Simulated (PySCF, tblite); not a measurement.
# C4H12NP: changes of charge, part 4 of 4

tblite 0.8.0 and PySCF 2.14.0. Atoms count from 0. Earlier steps stand in the parts before.

### 27 Single point (C₄H₁₂NP): LDA/pcseg-2 in dichloromethane

Geometry: PBE0-D3(BJ)/def2-SVP.

The job: settings as JSON, then the geometry in Å.

```
{"job": {"kind": "sp", "xc": "LDA", "basis": "pcseg-2", "grid": 2, "solvent": "dichloromethane"}, "charge": 0, "multiplicity": 1}
C      2.398843    -0.154266     0.506954
N      1.064498    -0.301100     1.007128
P     -0.233295    -0.050372     0.171255
C     -0.511524     1.642982    -0.480456
C     -1.652626    -0.383734     1.239048
C     -0.494615    -1.091557    -1.317160
H      2.666354     0.882073     0.204039
H      2.640420    -0.799150    -0.366832
H      3.125201    -0.431643     1.290878
H     -1.483741     1.744856    -0.985772
H      0.288706     1.891016    -1.194012
H     -0.455085     2.351102     0.359168
H     -1.588446     0.281480     2.111284
H     -2.606335    -0.229070     0.715094
H     -1.579152    -1.421825     1.591765
H      0.313649    -0.898486    -2.038624
H     -0.440184    -2.147654    -1.015290
H     -1.461451    -0.895512    -1.804623
```

Log:

```text
final grid: 132216 points
cycle   1  E = -552.6396591942  dE = -3.271e-04  |g| = 7.780e-02  |ddm| = 4.071e-01
cycle   2  E = -552.6316928427  dE =  7.966e-03  |g| = 2.040e-01  |ddm| = 4.092e-01
cycle   3  E = -552.6411948598  dE = -9.502e-03  |g| = 1.058e-02  |ddm| = 2.861e-01
cycle   4  E = -552.6412238727  dE = -2.901e-05  |g| = 2.898e-03  |ddm| = 1.464e-02
cycle   5  E = -552.6412257259  dE = -1.853e-06  |g| = 8.808e-04  |ddm| = 2.709e-03
cycle   6  E = -552.6412259161  dE = -1.902e-07  |g| = 1.458e-04  |ddm| = 1.053e-03
cycle   7  E = -552.6412259207  dE = -4.609e-09  |g| = 5.424e-05  |ddm| = 1.818e-04
converged SCF energy = -552.6412259207
```

Run time: 13 s. Hardware: 1 thread of Arm Neoverse V2, shared host; peak memory 1.4 GiB.

### 28 Single point (C4H12NP+ (doublet), C[N][P+](C)(C)C): LDA/pcseg-2 in dichloromethane

Geometry: PBE0-D3(BJ)/def2-SVP.

The job: settings as JSON, then the geometry in Å.

```
{"job": {"kind": "sp", "xc": "LDA", "basis": "pcseg-2", "grid": 2, "solvent": "dichloromethane"}, "charge": 1, "multiplicity": 2}
C      2.333451    -0.335702     0.534513
N      1.123340     0.336249     0.834950
P     -0.330094     0.140771     0.027905
C     -0.773440     1.779466    -0.554072
C     -1.495690    -0.411848     1.275971
C     -0.306413    -1.018562    -1.347980
H      3.128260     0.424221     0.400662
H      2.328119    -1.023858    -0.326660
H      2.656865    -0.883720     1.442534
H     -1.783889     1.754815    -0.988937
H     -0.054472     2.110284    -1.317335
H     -0.747991     2.476065     0.295965
H     -1.468243     0.289466     2.122062
H     -2.507956    -0.441013     0.845585
H     -1.218127    -1.416398     1.626252
H      0.413939    -0.689315    -2.111238
H     -0.032052    -2.023371    -0.994543
H     -1.307497    -1.064564    -1.802988
```

Log:

```text
final grid: 132216 points
cycle   1  E = -552.4413008851  dE = -4.215e-04  |g| = 2.872e-02  |ddm| = 1.781e-01
cycle   2  E = -552.4404156704  dE =  8.852e-04  |g| = 5.172e-02  |ddm| = 7.686e-02
cycle   3  E = -552.4417389655  dE = -1.323e-03  |g| = 8.378e-03  |ddm| = 4.967e-02
cycle   4  E = -552.4417709681  dE = -3.200e-05  |g| = 2.284e-03  |ddm| = 8.085e-03
cycle   5  E = -552.4417734641  dE = -2.496e-06  |g| = 4.202e-04  |ddm| = 2.212e-03
cycle   6  E = -552.4417735413  dE = -7.725e-08  |g| = 1.536e-04  |ddm| = 4.253e-04
cycle   7  E = -552.4417735528  dE = -1.152e-08  |g| = 1.880e-05  |ddm| = 1.209e-04
cycle   8  E = -552.4417735530  dE = -1.589e-10  |g| = 6.612e-06  |ddm| = 2.095e-05
converged SCF energy = -552.4417735530
```

It took 20 s on 1 thread of Arm Neoverse V2, shared host; peak memory 1.4 GiB.

### 29 Changes of charge: LDA/pcseg-2

This step combines the energies above: geometries from PBE0-D3(BJ)/def2-SVP, zero-point and thermal terms from PBE0-D3(BJ)/def2-SVP.

The job: settings as JSON, then the geometry in Å.

```
{"job": {"kind": "rx", "dirs": [1], "geom": {"xc": "PBE0", "basis": "def2-SVP", "d3": "d3bj", "grid": 1}, "hess": 1, "level": {"xc": "LDA", "basis": "pcseg-2", "solvents": ["dichloromethane"]}}, "charge": 0, "multiplicity": 1}
C      2.398843    -0.154266     0.506954
N      1.064498    -0.301100     1.007128
P     -0.233295    -0.050372     0.171255
C     -0.511524     1.642982    -0.480456
C     -1.652626    -0.383734     1.239048
C     -0.494615    -1.091557    -1.317160
H      2.666354     0.882073     0.204039
H      2.640420    -0.799150    -0.366832
H      3.125201    -0.431643     1.290878
H     -1.483741     1.744856    -0.985772
H      0.288706     1.891016    -1.194012
H     -0.455085     2.351102     0.359168
H     -1.588446     0.281480     2.111284
H     -2.606335    -0.229070     0.715094
H     -1.579152    -1.421825     1.591765
H      0.313649    -0.898486    -2.038624
H     -0.440184    -2.147654    -1.015290
H     -1.461451    -0.895512    -1.804623
```

Output (the driver's rows laid out field by field):

```text
ionisation and electron attachment, LDA/pcseg-2 // PBE0-D3(BJ)/def2-SVP

row 1
  change                  oxidation
  charge                  1
  multiplicity            2
  vertical_ev             7.6737
  vertical_s2             0.752
  formula                 C4H12NP
  smiles                  C[N][P+](C)(C)C
  kept                    yes
  pieces                  1
  point_group             C1
  adiabatic_electronic_ev 7.2507
  adiabatic_ev            7.2409
  free_energy_ev          7.2214
  s2                      0.752
  bonds_moved             1 2 1.564 1.674; 2 3 1.836 1.795; 2 5 1.835 1.799; 0 1 1.433 1.416
  spin_on                 1 N 0.79
  charge_moved            1 N 0.383; 6 H 0.117
  vertical_back_ev        6.6767
  relaxation_parent_ev    0.574
  relaxation_ion_ev       0.423
  reorganisation_ev       0.997
  solution                solvent dichloromethane, absolute_potential_v 5.3981, solvation_parent_kj -29.43, solvation_ion_kj -205.36
```

Run time: 4.4 min. Hardware: 1 thread of Arm Neoverse V2, shared host; peak memory 1.4 GiB.

Energy taken up on oxidation, or given off on reduction (eV; adiabatic with zero-point energy):

```
                    change          product  vertical  adiabatic  free energy  reorganisation  ⟨S²⟩
oxidation (multiplicity 2)  C[N][P+](C)(C)C      7.67       7.24         7.22            1.00  0.75
```

On oxidation to multiplicity 2 charge changes most on N1 (+0.38 e), H6 (+0.12 e); the spin sits on N1 (0.79); the bond N1–P2 goes from 1.564 to 1.674 Å; the absolute potential is 5.40 V in dichloromethane.

### 30 What came out

This closing draws on all 4 parts.

| quantity | value |
| --- | --- |
| strongest single infrared mode (GFN2-xTB) | 962 cm⁻¹, 195 km/mol |
| zero-point energy (GFN2-xTB) | 94.9 kcal/mol |
| rotational constants (main isotopes) | 3.42, 2.11, 2.07 GHz |
| surface potential, least and greatest | -2.21 V and 1.17 V |
| ionisation energy (wB97X-D3(BJ)/ma-def2-TZVP) | vertical 7.58 eV, adiabatic 7.11 eV |
| ionisation energy (LDA/pcseg-2) | vertical 7.67 eV, adiabatic 7.24 eV |

All 48 modes are real, so the xTB geometry is a minimum. The strongest single mode, at 962 cm⁻¹, is spread over many atoms; the largest shares are those of P2, C0. GFN2-xTB is a fitted tight-binding method: band positions and strengths are rough. Its intensities can rank the bands wrongly. Over 5 steps the energy fell by 0.075 eV; of the close pairs, P2–C3 changed most, 1.859 to 1.836 Å (PBE0/def2-SVP). At wB97X-D3(BJ)/ma-def2-TZVP, relaxation with the zero-point term after oxidation moves the energy taken up from 7.58 eV (vertical) to 7.11 eV (adiabatic, with zero-point energy).
